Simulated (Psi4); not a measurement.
# doublet CH2ClF− at 4 levels

Aim: a comparison of 4 runs (UHF/aug-cc-pVDZ, UMP2/aug-cc-pVDZ, UMP3/aug-cc-pVDZ, UCCSD/aug-cc-pVDZ) of doublet CH2ClF−. 

The results are computed with Psi4 1.11.

### 1 The structure to begin with

CH2ClF− has 5 atoms, charge -1, and is taken as a doublet. As SMILES of the parent species, `FCCl`. The shape is that of a PBE0-D4/def2-TZVP optimisation. That shape belongs to the parent species and isn't relaxed for this state.

Bond lengths: F1–C2 1.355 Å, C2–Cl3 1.766 Å, C2–H4 1.089 Å, C2–H5 1.089 Å. Angles: F1–C2–Cl3 110.5°, F1–C2–H4 109.3°, F1–C2–H5 109.3°, Cl3–C2–H4 107.8°, Cl3–C2–H5 107.8°, H4–C2–H5 112.3°.

### 2 A single-point energy at UHF/aug-cc-pVDZ (run 1)

Contents of input.in:

```
memory 2.2 GB

molecule molecule1 {
  -1 2
  F     -0.970450     0.560520     0.766500
  C      0.083560     0.089320     0.058070
  Cl    -0.422970    -1.232890    -0.998060
  H      0.832130    -0.302600     0.745580
  H      0.477720     0.885670    -0.572080
  units angstrom
  symmetry c1
  no_reorient
  no_com
}

set {
  basis aug-cc-pVDZ
  reference uhf
  puream true
  e_convergence 1e-09
  d_convergence 1e-08
  scf_type pk
  maxiter 100
}

energy('scf')
```

Run with:

```
psi4 -i input.in -o input.out -n 1
```

input.out:

```text
[...]
  Running in c1 symmetry.
[...]
  Nuclear repulsion =  101.669889195457586
[...]
  Multiplicity = 2
[...]
  Nalpha       = 18
  Nbeta        = 17
[...]
    Number of basis functions: 91
[...]
   @UHF iter   1:  -597.80855515371218   -2.59644e-01   3.48305e-03 ADIIS/DIIS
[...]
   @UHF iter  16:  -597.95001860112359   -1.28466e-11   6.30839e-09 DIIS
[...]
   @S^2 Observed:                7.501688937E-01
[...]
    Orbital Energies [Eh]
    ---------------------
    Alpha Occupied:
       1A   -104.714094     2A    -26.196333     3A    -11.252519
       4A    -10.441552     5A     -7.909329     6A     -7.905999
       7A     -7.905836     8A     -1.509381     9A     -1.019781
      10A     -0.798422    11A     -0.614052    12A     -0.601247
      13A     -0.569427    14A     -0.449501    15A     -0.411972
      16A     -0.342991    17A     -0.323550    18A      0.031228
    Alpha Virtual:
      19A      0.143089    20A      0.174361    21A      0.199343
      22A      0.236893    23A      0.263111    24A      0.264809
      25A      0.273154    26A      0.278078    27A      0.359487
[...]
  @UHF Final Energy:  -597.95001860112359
   => Energetics <=
    Nuclear Repulsion Energy =            101.6698891954575856
    One-Electron Energy =               -1033.3487355029492392
    Two-Electron Energy =                 333.7288277063680084
    Total Energy =                       -597.9500186011237020
  UHF NO Occupations:
  HONO-2 :   16  A 1.9999737
  HONO-1 :   17  A 1.9999641
[...]
 Multipole Moments:
 ------------------------------------------------------------------------------------
     Multipole            Electronic (a.u.)      Nuclear  (a.u.)        Total (a.u.)
 ------------------------------------------------------------------------------------
 L = 1.  Multiply by 2.5417464519 to convert [e a0] to [Debye]
 Dipole X            :         24.5776799          -26.6703284           -2.0926485
 Dipole Y            :         26.8731100          -27.9593673           -1.0862573
 Dipole Z            :         17.6237560          -18.0404594           -0.4167034
 Magnitude           :                                                    2.3943213
[...]
```

It took 4.5 s on 1 thread of Intel Xeon 6975P-C (Granite Rapids), shared host; peak memory 0.4 GiB.

### 3 A single-point energy at UMP2/aug-cc-pVDZ (run 2)

Contents of ch2clf.xyz:

```xyz
5
CH2ClF
F     -0.970450     0.560520     0.766500
C      0.083560     0.089320     0.058070
Cl    -0.422970    -1.232890    -0.998060
H      0.832130    -0.302600     0.745580
H      0.477720     0.885670    -0.572080
```

Contents of run_ase.py:

```python
import numpy as np
from ase.calculators.psi4 import Psi4
from ase.io import read

mol = read('ch2clf.xyz')
calc = Psi4(atoms=mol, method='mp2', basis='aug-cc-pVDZ', memory='2200MB', num_threads=1, charge=-1, multiplicity=2, label='psi4-calc', reference='uhf')
calc.psi4.set_options({'puream': True, 'e_convergence': 1e-09, 'd_convergence': 1e-08, 'scf_type': 'pk', 'num_frozen_docc': 7, 'mp2_type': 'conv', 'maxiter': 100})
mol.calc = calc

print(f'energy: {mol.get_potential_energy():.6f} eV')
```

Run with:

```
python run_ase.py
```

psi4-calc.dat:

```text
[...]
  Running in c1 symmetry.
[...]
  Nuclear repulsion =  101.669889195457586
[...]
  Multiplicity = 2
[...]
  Nalpha       = 18
  Nbeta        = 17
[...]
    Number of basis functions: 91
[...]
   @UHF iter   1:  -597.80855515371013   -2.59644e-01   3.48305e-03 DIIS/ADIIS
[...]
   @UHF iter  16:  -597.95001860112154   -1.15961e-11   6.30839e-09 DIIS
[...]
   @S^2 Observed:                7.501688937E-01
[...]
    Orbital Energies [Eh]
    ---------------------
    Alpha Occupied:
       1A   -104.714094     2A    -26.196333     3A    -11.252519
       4A    -10.441552     5A     -7.909329     6A     -7.905999
       7A     -7.905836     8A     -1.509381     9A     -1.019781
      10A     -0.798422    11A     -0.614052    12A     -0.601247
      13A     -0.569427    14A     -0.449501    15A     -0.411972
      16A     -0.342991    17A     -0.323550    18A      0.031228
    Alpha Virtual:
      19A      0.143089    20A      0.174361    21A      0.199343
      22A      0.236893    23A      0.263111    24A      0.264809
      25A      0.273154    26A      0.278078    27A      0.359487
[...]
  @UHF Final Energy:  -597.95001860112154
   => Energetics <=
    Nuclear Repulsion Energy =            101.6698891954575856
    One-Electron Energy =               -1033.3487355029224091
    Two-Electron Energy =                 333.7288277063433384
    Total Energy =                       -597.9500186011214282
  UHF NO Occupations:
  HONO-2 :   16  A 1.9999737
  HONO-1 :   17  A 1.9999641
[...]
 Multipole Moments:
 ------------------------------------------------------------------------------------
     Multipole            Electronic (a.u.)      Nuclear  (a.u.)        Total (a.u.)
 ------------------------------------------------------------------------------------
 L = 1.  Multiply by 2.5417464519 to convert [e a0] to [Debye]
 Dipole X            :         -5.4896818            2.5379658           -2.9517160
 Dipole Y            :         -3.0963148            1.1537883           -1.9425265
 Dipole Z            :         -1.3156824            0.3578521           -0.9578303
 Magnitude           :                                                    3.6610758
[...]
	SCS-MP2 Total Energy (a.u.)        :  -598.43831969502719
	SOS-MP2 Total Energy (a.u.)        :  -598.43116166482980
	SCSN-MP2 Total Energy (a.u.)       :  -598.18323110643837
[...]
	SOS-PI-MP2 Total Energy (a.u.)     :  -598.46817266973051
[...]
	MP2 Total Energy (a.u.)            :  -598.45263575542162
[...]
```

Standard output:

```text
energy: -16284.725689 eV
```

Wall time 7.8 s (1 thread of Intel Xeon 6975P-C (Granite Rapids), shared host); peak memory 0.49 GiB.

### 4 The energy at UMP3/aug-cc-pVDZ (run 3)

Contents of ch2clf.dat:

```
memory 2.2 GB

molecule mol {
  -1 2
  F     -0.970450     0.560520     0.766500
  C      0.083560     0.089320     0.058070
  Cl    -0.422970    -1.232890    -0.998060
  H      0.832130    -0.302600     0.745580
  H      0.477720     0.885670    -0.572080
  units angstrom
  symmetry c1
  no_reorient
  no_com
}

set globals {
  basis aug-cc-pVDZ
  reference uhf
  puream true
  e_convergence 1e-09
  d_convergence 1e-08
  scf_type pk
  num_frozen_docc 7
  maxiter 100
  mp_type conv
}

energy('mp3')
```

Run with:

```
psi4 -i ch2clf.dat -o ch2clf.out -n 1
```

ch2clf.out:

```text
[...]
  Running in c1 symmetry.
[...]
  Nuclear repulsion =  101.669889195457586
[...]
  Multiplicity = 2
[...]
  Nalpha       = 18
  Nbeta        = 17
[...]
    Number of basis functions: 91
[...]
   @UHF iter   1:  -597.80855515371218   -2.59644e-01   3.48305e-03 DIIS/ADIIS
[...]
   @UHF iter  16:  -597.95001860112359   -1.28466e-11   6.30839e-09 DIIS
[...]
   @S^2 Observed:                7.501688937E-01
[...]
    Orbital Energies [Eh]
    ---------------------
    Alpha Occupied:
       1A   -104.714094     2A    -26.196333     3A    -11.252519
       4A    -10.441552     5A     -7.909329     6A     -7.905999
       7A     -7.905836     8A     -1.509381     9A     -1.019781
      10A     -0.798422    11A     -0.614052    12A     -0.601247
      13A     -0.569427    14A     -0.449501    15A     -0.411972
      16A     -0.342991    17A     -0.323550    18A      0.031228
    Alpha Virtual:
      19A      0.143089    20A      0.174361    21A      0.199343
      22A      0.236893    23A      0.263111    24A      0.264809
      25A      0.273154    26A      0.278078    27A      0.359487
[...]
  @UHF Final Energy:  -597.95001860112359
   => Energetics <=
    Nuclear Repulsion Energy =            101.6698891954575856
    One-Electron Energy =               -1033.3487355029492392
    Two-Electron Energy =                 333.7288277063680084
    Total Energy =                       -597.9500186011237020
  UHF NO Occupations:
  HONO-2 :   16  A 1.9999737
  HONO-1 :   17  A 1.9999641
[...]
 Multipole Moments:
 ------------------------------------------------------------------------------------
     Multipole            Electronic (a.u.)      Nuclear  (a.u.)        Total (a.u.)
 ------------------------------------------------------------------------------------
 L = 1.  Multiply by 2.5417464519 to convert [e a0] to [Debye]
 Dipole X            :         24.5776799          -26.6703284           -2.0926485
 Dipole Y            :         26.8731100          -27.9593673           -1.0862573
 Dipole Z            :         17.6237560          -18.0404594           -0.4167034
 Magnitude           :                                                    2.3943213
[...]
	SCS-MP2 Total Energy (a.u.)        :  -598.43831969502924
	SOS-MP2 Total Energy (a.u.)        :  -598.43116166483185
[...]
	SOS-PI-MP2 Total Energy (a.u.)     :  -598.46817266973255
[...]
	MP2 Total Energy (a.u.)            :  -598.45263575542367
[...]
	SCS-MP3 Total Energy (a.u.)        :  -598.44355777121382
[...]
	MP3 Total Energy (a.u.)            :  -598.47358806016223
[...]
```

It took 15 s on 1 thread of Intel Xeon 6975P-C (Granite Rapids), shared host; peak memory 0.69 GiB.

### 5 The energy at UCCSD/aug-cc-pVDZ (run 4)

Contents of ch2clf.json:

```json
{
  "schema_name": "qcschema_input",
  "schema_version": 1,
  "molecule": {
    "schema_name": "qcschema_molecule",
    "schema_version": 2,
    "symbols": ["F", "C", "Cl", "H", "H"],
    "geometry": [-1.83388472, 1.05922929, 1.44847507, 0.15790551, 0.16879034, 0.1097364, -0.79929746, -2.32982444, -1.88606006, 1.5724978, -0.57183113, 1.408942, 0.90275996, 1.67367374, -1.08107452],
    "molecular_charge": -1,
    "molecular_multiplicity": 2,
    "fix_symmetry": "c1"
  },
  "driver": "energy",
  "model": {
    "method": "ccsd",
    "basis": "aug-cc-pVDZ"
  },
  "keywords": {
    "reference": "uhf",
    "puream": true,
    "e_convergence": 1e-09,
    "d_convergence": 1e-08,
    "scf_type": "pk",
    "num_frozen_docc": 7,
    "maxiter": 100
  }
}
```

Run with:

```
psi4 --qcschema ch2clf.json -n 1 --memory 2200MB
```

stdout:

```text
[...]
  Running in c1 symmetry.
[...]
  Nuclear repulsion =  101.669889247299878
[...]
  Multiplicity = 2
[...]
  Nalpha       = 18
  Nbeta        = 17
[...]
    Number of basis functions: 91
[...]
   @UHF iter   1:  -597.80855515347776   -2.59644e-01   3.48305e-03 DIIS/ADIIS
[...]
   @UHF iter  16:  -597.95001860113791   -1.27329e-11   6.30839e-09 DIIS
[...]
   @S^2 Observed:                7.501688937E-01
[...]
    Orbital Energies [Eh]
    ---------------------
    Alpha Occupied:
       1A   -104.714094     2A    -26.196333     3A    -11.252519
       4A    -10.441552     5A     -7.909329     6A     -7.905999
       7A     -7.905836     8A     -1.509381     9A     -1.019781
      10A     -0.798422    11A     -0.614052    12A     -0.601247
      13A     -0.569427    14A     -0.449501    15A     -0.411972
      16A     -0.342991    17A     -0.323550    18A      0.031228
    Alpha Virtual:
      19A      0.143089    20A      0.174361    21A      0.199343
      22A      0.236893    23A      0.263111    24A      0.264809
      25A      0.273154    26A      0.278078    27A      0.359487
[...]
  @UHF Final Energy:  -597.95001860113791
   => Energetics <=
    Nuclear Repulsion Energy =            101.6698892472998779
    One-Electron Energy =               -1033.3487356012387863
    Two-Electron Energy =                 333.7288277528009530
    Total Energy =                       -597.9500186011379128
  UHF NO Occupations:
  HONO-2 :   16  A 1.9999737
  HONO-1 :   17  A 1.9999641
[...]
 Multipole Moments:
 ------------------------------------------------------------------------------------
     Multipole            Electronic (a.u.)      Nuclear  (a.u.)        Total (a.u.)
 ------------------------------------------------------------------------------------
 L = 1.  Multiply by 2.5417464519 to convert [e a0] to [Debye]
 Dipole X            :         -5.4896818            2.5379658           -2.9517160
 Dipole Y            :         -3.0963148            1.1537883           -1.9425265
 Dipole Z            :         -1.3156824            0.3578521           -0.9578303
 Magnitude           :                                                    3.6610757
[...]
      * MP2 total energy                      = -598.452635755286110
[...]
      * CCSD total energy                     = -598.478972266702499
[...]
```

The result, in JSON:

```text
{
 "driver": "energy",
 "model": {
  "method": "ccsd",
  "basis": "aug-cc-pVDZ"
 },
 "success": true,
 "return_result": -598.4789722667025,
 "properties": {
  "calcinfo_nbasis": 91,
  "calcinfo_nmo": 91,
  "calcinfo_nalpha": 18,
  "calcinfo_nbeta": 17,
  "calcinfo_natom": 5,
  "nuclear_repulsion_energy": 101.66988924729988,
  "return_energy": -598.4789722667025,
  "scf_one_electron_energy": -1033.3487356012388,
  "scf_two_electron_energy": 333.72882775280095,
  "scf_dipole_moment": [-2.951716027248434, -1.942526526002481, -0.9578302712810849],
  "scf_total_energy": -597.9500186011379,
  "scf_iterations": 16,
  "mp2_same_spin_correlation_energy": -0.13250710526392778,
  "mp2_opposite_spin_correlation_energy": -0.37011004888126,
  "mp2_singles_energy": -2.1779791737366608e-26,
  "mp2_doubles_energy": -0.5026171541451878,
  "mp2_correlation_energy": -0.5026171541451878,
  "mp2_total_energy": -598.4526357552861,
  "ccsd_same_spin_correlation_energy": -0.12215407723566504,
  "ccsd_opposite_spin_correlation_energy": -0.40679958832601715,
  "ccsd_singles_energy": 1.5430182848411188e-15,
  "ccsd_doubles_energy": -0.5289536655616822,
  "ccsd_correlation_energy": -0.5289536655616807,
  "ccsd_total_energy": -598.4789722667025,
  "ccsd_iterations": 21
 }
}
```

Run time: 54 s. Hardware: 1 thread of Intel Xeon 6975P-C (Granite Rapids), shared host; peak memory 0.69 GiB.

### 6 Overview of the runs

```
run              level  frozen core orbitals  mp2 type  energy (Eh)  HOMO energy (eV)  LUMO energy (eV)   ⟨S²⟩  wall time
  1    UHF/aug-cc-pVDZ                     0         –  -597.950019              0.85              3.89  0.750      4.5 s
  2   UMP2/aug-cc-pVDZ                     7      conv  -598.452636              0.85              3.89  0.750      7.8 s
  3   UMP3/aug-cc-pVDZ                     7         –  -598.473588              0.85              3.89  0.750       15 s
  4  UCCSD/aug-cc-pVDZ                     7         –  -598.478972              0.85              3.89  0.750       54 s
```

### 7 What came out

| quantity | value |
| --- | --- |
| run 4: total energy | -598.47897 Eh |
| run 4: HOMO energy (Hartree–Fock orbitals) (highest over α and β) | 0.85 eV |
| run 4: LUMO energy (Hartree–Fock orbitals) (lowest over α and β) | 3.89 eV |
| run 4: correlation energy (7 core orbitals frozen) | -529.0 mEh |
| run 4: ⟨S²⟩ of the reference determinant | 0.750 |
| run 4: T1 diagnostic | 0.025 |

What this shows: Below the UHF energy at the same shape and in the same basis (aug-cc-pVDZ): UMP2 -502.6 mEh; UMP3 -523.6 mEh; UCCSD -529.0 mEh. In runs 1, 2, 3, 4 the HOMO lies above zero, so the outermost electron may be held by the basis alone. All runs together took 81 s, the longest 54 s.
